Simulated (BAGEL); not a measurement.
**C2H3O2 (SMILES CO[C]=O): UHF/6-31G(d) (density fitting with qzvpp-jkfit, spherical functions)**

What is the vertical ionisation energy of C2H3O2 at UHF/6-31G* (density fitting with qzvpp-jkfit, spherical functions)? 

The calculation is run with BAGEL 1.2.2.

3 further runs of the same task are left out: 2 that didn't finish, 1 set aside as unsound or not needed.

## Step 1: The molecule

The species is C2H3O2 (7 atoms), meant as a doublet with charge 0. SMILES: `CO[C]=O`. The shape is that of a PBE0-D4/def2-TZVP optimisation.

Bond lengths: C1–O2 1.448 Å, O2–C3 1.306 Å, C3–O4 1.183 Å, C1–H5 1.090 Å, C1–H6 1.086 Å, C1–H7 1.090 Å. Angles: C1–O2–C3 115.6°, O2–C3–O4 131.1°, O2–C1–H5 109.7°, O2–C1–H6 105.6°, O2–C1–H7 109.7°, H5–C1–H6 110.9°, H5–C1–H7 109.9°, H6–C1–H7 110.9°.

## Step 2: A single-point energy at UHF/6-31G(d) (density fitting with qzvpp-jkfit, spherical functions)

The input, input.json:

```json
{ "bagel" : [

{
  "title" : "molecule",
  "basis" : "6-31gs.json",
  "df_basis" : "qzvpp-jkfit",
  "angstrom" : true,
  "geometry" : [
    { "atom" : "C", "xyz" : [   -0.137400,    0.706100,   -0.167700 ] },
    { "atom" : "O", "xyz" : [   -0.791500,   -0.444000,    0.420600 ] },
    { "atom" : "C", "xyz" : [   -0.072000,   -1.531900,    0.481200 ] },
    { "atom" : "O", "xyz" : [    1.037700,   -1.750200,    0.135800 ] },
    { "atom" : "H", "xyz" : [    0.148900,    0.480100,   -1.194600 ] },
    { "atom" : "H", "xyz" : [   -0.870400,    1.507400,   -0.136900 ] },
    { "atom" : "H", "xyz" : [    0.745900,    0.964400,    0.416000 ] }
  ]
},
{ "title" : "uhf", "nopen" : 1 },
{ "title" : "print", "file" : "orbitals.molden", "orbitals" : true }

]}
```

The basis set 6-31G* is read from a file made from the Basis Set Exchange's data (not shown).

Command:

```bash
$ BAGEL_NUM_THREADS=1 BAGEL input.json > input.out
```

The log of the run:

```text
* using 1 threads per process

  ===============================================================
  ===============================================================

  *** Geometry ***

  { "atom" : "C", "xyz" : [     -0.259648,      1.334336,     -0.316907 ] },
  { "atom" : "O", "xyz" : [     -1.495718,     -0.839038,      0.794819 ] },
  { "atom" : "C", "xyz" : [     -0.136060,     -2.894871,      0.909336 ] },
  { "atom" : "O", "xyz" : [      1.960969,     -3.307399,      0.256625 ] },
  { "atom" : "H", "xyz" : [      0.281380,      0.907258,     -2.257467 ] },
  { "atom" : "H", "xyz" : [     -1.644818,      2.848573,     -0.258704 ] },
  { "atom" : "H", "xyz" : [      1.409547,      1.822452,      0.786126 ] },

  Number of auxiliary basis functions:      358

  Since a DF basis is specified, we compute 2- and 3-index integrals:
    o Being stored without compression. Storage requirement is 0.011 GB

  Number of basis functions:       62
  Number of electrons      :       31

    * METHOD: MOLECULE                             0.11

  *** Open-shell HF ***

  === Nuclear Repulsion ===
   114.2592806256

      * DIIS with orbital gradients will be used.

  === UHF iteration (6-31gs.json) ===
      0       -226.95803189          0.04968653           0.04
      1       -227.06900456          0.03704319           0.04
      2       -227.10956610          0.02671137           0.04
      3       -227.15307440          0.00180623           0.04
      4       -227.15371546          0.00107600           0.04
      5       -227.15394950          0.00028930           0.04
      6       -227.15401734          0.00013089           0.04
      7       -227.15403944          0.00007197           0.04
      8       -227.15405082          0.00004400           0.04
      9       -227.15405848          0.00002592           0.04
     10       -227.15406211          0.00001136           0.04
     11       -227.15406331          0.00000407           0.04
     12       -227.15406367          0.00000184           0.04
     13       -227.15406378          0.00000155           0.04
     14       -227.15406382          0.00000117           0.04
     15       -227.15406387          0.00000095           0.04
     16       -227.15406390          0.00000052           0.04
     17       -227.15406390          0.00000040           0.04
     18       -227.15406390          0.00000028           0.04
     19       -227.15406390          0.00000018           0.04
     20       -227.15406390          0.00000011           0.04
     21       -227.15406390          0.00000006           0.04
     22       -227.15406390          0.00000003           0.04
     23       -227.15406390          0.00000001           0.04
     24       -227.15406390          0.00000001           0.04
    * SCF iteration converged.

    * S^2 (UHF) is 0.7615

    * Permanent dipole moment:
           (    0.338162,    -0.989857,     0.172500) a.u.

    * METHOD: UHF                                  1.08

    * METHOD: PRINT                                0.01

  ===============================================================
```

Wall time 1.3 s (1 thread of Arm Neoverse V1, shared host).

## Step 3: The singlet cation at the same level

The input, job.json:

```json
{ "bagel": [

{
  "title": "molecule",
  "basis": "6-31gs.json",
  "df_basis": "qzvpp-jkfit",
  "angstrom": true,
  "geometry": [
    { "atom": "C", "xyz": [   -0.137400,    0.706100,   -0.167700 ] },
    { "atom": "O", "xyz": [   -0.791500,   -0.444000,    0.420600 ] },
    { "atom": "C", "xyz": [   -0.072000,   -1.531900,    0.481200 ] },
    { "atom": "O", "xyz": [    1.037700,   -1.750200,    0.135800 ] },
    { "atom": "H", "xyz": [    0.148900,    0.480100,   -1.194600 ] },
    { "atom": "H", "xyz": [   -0.870400,    1.507400,   -0.136900 ] },
    { "atom": "H", "xyz": [    0.745900,    0.964400,    0.416000 ] }
  ]
},
{ "title": "hf", "charge": 1 },
{ "title": "print", "file": "orbitals.molden", "orbitals": true }

]}
```

The basis set 6-31G* is read from a file made from the Basis Set Exchange's data (not shown).

Command:

```bash
$ BAGEL_NUM_THREADS=1 BAGEL job.json > job.out
```

The log of the run:

```text
* using 1 threads per process

  ===============================================================
  ===============================================================

  *** Geometry ***

  { "atom" : "C", "xyz" : [     -0.259648,      1.334336,     -0.316907 ] },
  { "atom" : "O", "xyz" : [     -1.495718,     -0.839038,      0.794819 ] },
  { "atom" : "C", "xyz" : [     -0.136060,     -2.894871,      0.909336 ] },
  { "atom" : "O", "xyz" : [      1.960969,     -3.307399,      0.256625 ] },
  { "atom" : "H", "xyz" : [      0.281380,      0.907258,     -2.257467 ] },
  { "atom" : "H", "xyz" : [     -1.644818,      2.848573,     -0.258704 ] },
  { "atom" : "H", "xyz" : [      1.409547,      1.822452,      0.786126 ] },

  Number of auxiliary basis functions:      358

  Since a DF basis is specified, we compute 2- and 3-index integrals:
    o Being stored without compression. Storage requirement is 0.011 GB

  Number of basis functions:       62
  Number of electrons      :       31

    * METHOD: MOLECULE                             0.11

  *** RHF ***

  === Nuclear Repulsion ===
   114.2592806256

      * DIIS with orbital gradients will be used.

  === RHF iteration (6-31gs.json) ===
      0       -226.56274728          0.03105037           0.02
      1       -226.61073469          0.03048273           0.02
      2       -226.79800841          0.00348235           0.02
      3       -226.80133764          0.00184268           0.02
      4       -226.80240627          0.00049635           0.02
      5       -226.80261019          0.00028158           0.02
      6       -226.80270774          0.00014828           0.02
      7       -226.80274111          0.00005041           0.02
      8       -226.80274436          0.00002240           0.02
      9       -226.80274449          0.00001425           0.02
     10       -226.80274465          0.00000504           0.02
     11       -226.80274466          0.00000192           0.02
     12       -226.80274466          0.00000077           0.02
     13       -226.80274466          0.00000032           0.02
     14       -226.80274466          0.00000013           0.02
     15       -226.80274466          0.00000007           0.02
     16       -226.80274466          0.00000004           0.02
     17       -226.80274466          0.00000001           0.02
     18       -226.80274466          0.00000001           0.02
    * SCF iteration converged.

    * Permanent dipole moment:
           (    0.200128,    -0.013643,    -0.069956) a.u.

    * METHOD: HF                                   0.45

    * METHOD: PRINT                                0.01

  ===============================================================
```

Wall time 0.7 s (1 thread of Arm Neoverse V1, shared host).

## Step 4: Results

Level: UHF/6-31G* (density fitting with qzvpp-jkfit, spherical functions).

```
                                          quantity          value
                      doublet C2H3O2: total energy  -227.15406 Eh
                     doublet C2H3O2: dipole moment         2.69 D
                              doublet C2H3O2: ⟨S²⟩          0.761
                      singlet cation: total energy  -226.80274 Eh
                       singlet cation: HOMO energy      -20.84 eV
                       singlet cation: LUMO energy       -8.00 eV
                     singlet cation: HOMO–LUMO gap       12.83 eV
vertical ionisation energy (to the singlet cation)       9.560 eV
```

In words: Removing an electron at fixed nuclei costs 9.56 eV (922 kJ/mol). Only the singlet of the ionised species was computed; a triplet could lie lower.
